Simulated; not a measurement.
System: spinel ZnGa₂O₄. Method: PBE (plane waves, PAW).

Numerical settings: plane-wave cutoff 520 eV, 8×8×8 k mesh, Fermi–Dirac smearing 0.01 eV, scalar-relativistic PAW data made under PBE.

Computed at the level's own relaxed cell.

### Question
Predict the smallest direct gap on the k points sampled, bulk modulus B0 and band gap.

### Answer

* **smallest direct gap on the k points sampled**: 2.51 eV
* **bulk modulus B0**: 169 GPa
* **band gap**: 2.33 eV (indirect)

Note: the bulk modulus comes from volumes at which shape and atoms were relaxed.

Spin–orbit coupling is not included.

Computed values are for the static lattice.

The program is a first-principles code.
